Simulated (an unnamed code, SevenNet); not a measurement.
Elastic constant C33 (GPa) of solids drawn from the class of elemental solids other than molecular ones, at two levels: the machine-learned potential SevenNet-l3i5 (trained on PBE and PBE+U data), and PBE (unnamed code, PAW).

| solid | SevenNet-l3i5 | PBE | shift (%) |
|---|---|---|---|
| α-phase Ga | 58.6 | 80.9 | +38 |
| hcp Zn | 57.7 | 65.4 | +13.3 |
| hcp Tc | 394 | 537 | +36 |
| hcp Os | 641 | 821 | +28 |
| hcp Cd | 24.1 | 38.0 | +58 |
| double-hcp La | 38.1 | 53.3 | +40 |
| hcp Zr | 130 | 162 | +25 |
| hcp Tl | 27.7 | 41.1 | +48 |
| hcp Lu | 75.4 | 91.4 | +21 |
| hcp Sc | 104 | 103 | -1.0 |

The shifts run from -1.0 % to +58 %, with a median of +32 %.

Over all 10 rows PBE is the larger in 9.

The unnamed code's runs of these crystals have no spin polarisation.

Spin–orbit coupling is left out, also for the solids with elements from indium on (hcp Os, double-hcp La, hcp Tl, hcp Lu); its size isn't shown.

Each level is taken at its own relaxed cell. The unnamed code's density-functional and Hartree–Fock values are scalar-relativistic unless marked +SOC, with PAW data made under PBE.
